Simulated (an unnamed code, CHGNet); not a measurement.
For GaS (P6₃/mmc, No. 194), the machine-learned potential CHGNet 0.3.0 (trained on PBE and PBE+U data) gives:

* **equilibrium lattice constant a**: 3.641 Å
* **c axis length**: 16.315 Å

Task: What does PBE (PAW; the unnamed code) give for the same quantities?

Result: 
- lattice constant a: 3.630 Å (decreases by 0.3 %)
- lattice parameter c: 17.779 Å (goes up by 9.0 %)

Changes are worked out from the printed values.

Unless a cell is named, each level is at its own relaxed cell (CHGNet 0.3.0 23.42, PBE 25.36 Å³/atom).

The unnamed code's density-functional and Hartree–Fock values are scalar-relativistic unless marked +SOC, with PAW data made under PBE.
